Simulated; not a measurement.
Compare A (`O=CC1CO1`) with its isomer B (`O=C1CCO1`).

Program: an electronic-structure code. Geometries: PBE0-D4/def2-TZVP. ΔE: electronic, gas phase. CCSD(T)/CBS adds triple-zeta CCSD(T) − MP2 to the extrapolated MP2 energy (def2 sets, frozen cores). DFT in def2-TZVPP. B3LYP here is the variant with VWN-RPA as its local correlation; programs differ in this. One conformer a species, not always the lowest.

A:

Z-matrix (Å, degrees):
```
C
C 1 1.484
O 1 1.420 2 114.9
C 1 1.469 2 117.9 3 -65.7
H 1 1.087 2 116.5 3 141.4
O 2 1.199 1 123.9 3 -155.5
H 2 1.112 1 113.8 3 24.9
H 4 1.087 1 118.0 2 -151.4
H 4 1.088 1 119.5 2 -0.4
```

B:

Z-matrix (Å, degrees):
```
C
C 1 1.518
C 1 1.525 2 83.5
H 1 1.089 2 113.9 3 -116.3
H 1 1.089 2 114.0 3 116.4
O 2 1.183 1 138.0 3 -180.0
O 2 1.364 1 94.2 3 0.0
H 3 1.090 1 116.3 2 113.3
H 3 1.090 1 116.3 2 -113.3
```

(1) Which is lower in electronic energy at CCSD(T)/CBS, and by how much? (Estimate.)

(2) Give E(B) − E(A) in kJ/mol with r2SCAN-D4, PBE-D4, B2PLYP, LDA (SPW92), B3LYP-D4, CCSD(T)/def2-SVP, BLYP-D4. (Estimate.)

(3) Does the order hold for the free energy at 298.15 K (harmonic terms from PBE0-D4)? (Best estimate.)

Largest T1 diagnostic: 0.015.

Results:

(1) Computed: B, by 122.1 kJ/mol.

(2) Computed: r2SCAN-D4 -126.4, PBE-D4 -125.5, B2PLYP -122.8, LDA (SPW92) -140.4, B3LYP-D4 -121.8, CCSD(T)/def2-SVP -123.6, BLYP-D4 -118.8. None reverses the order clearly.

(3) The calculation gave: Yes: G(B) − G(A) = -114.9 kJ/mol, for one conformer each.

Leaving LDA and LC-ωPBE aside and taking each functional with its dispersion term where it has one, the values, not all of them listed here, spread over 11.4 kJ/mol, from PBE-QIDH to BLYP-D4. LDA lies −15.6 kJ/mol from PBE without D4. From BLYP to BHLYP (50 % exact exchange), in def2-TZVPP and without D4, E(B) − E(A) moves by −7.0 kJ/mol.

Wall times of runs on species here (9 atoms): BLYP-D4/def2-TZVPP single point (2 runs), 1.3 s each; LC-wPBE/def2-TZVPP single point (2 runs), 1.6 to 1.8 s each; B3LYP-D4/def2-TZVPP single point (2 runs), 2.5 to 2.8 s each; CCSD(T)/def2-SVP single point (2 runs), 2.7 to 3.1 s each; PBE0-D4/def2-TZVP relaxation (2 runs), 13 to 20 s each; PBE0-D4/def2-TZVP vibrational analysis (2 runs), 71 to 80 s each. They ran on 4 threads of Arm Neoverse V1 (where recorded). Some hosts were shared, so the times are rough. The program was a development build.
